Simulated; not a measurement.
Basis-set extrapolation for `C=C(C)CS` (PBE0-D4/def2-TZVP geometry, frozen core, the Gaussian-basis code of the program). Multiplicity 1, RHF reference.

```tsv
	def2-TZVPP	def2-QZVPP
HF	-553.711596	-553.730092
MP2 correlation	-0.854864	-0.913025
CCSD(T) correlation	-0.949949	not run
```

Energies in hartree. Use E(X) = E(∞) + A·exp(−7.88·√X) for Hartree–Fock and E(X) = E(∞) + B·X^(−2.97) for correlation, with X = 3 and 4, and add CCSD(T) minus MP2 of the smaller set to the MP2 limit.

Problem. What is the CCSD(T) energy at the basis-set limit?

Solution. HF limit: -553.730092 + (-0.018496) × 0.13774 = -553.73264. MP2 limit: -0.913025 + (-0.058161) × 0.74074 = -0.95611. Higher-order term: -0.949949 − (-0.854864) = -0.09509. Total: -554.78384 hartree, 321.1 kJ/mol below CCSD(T)/def2-TZVPP.

Wall times of runs on this molecule (13 atoms): PBE0-D4/def2-TZVPP single point, 2.8 s; CCSD(T)/def2-TZVPP single point, 3 min. They ran on 4 threads of Arm Neoverse V2. The hosts were shared, and the program was a development build.
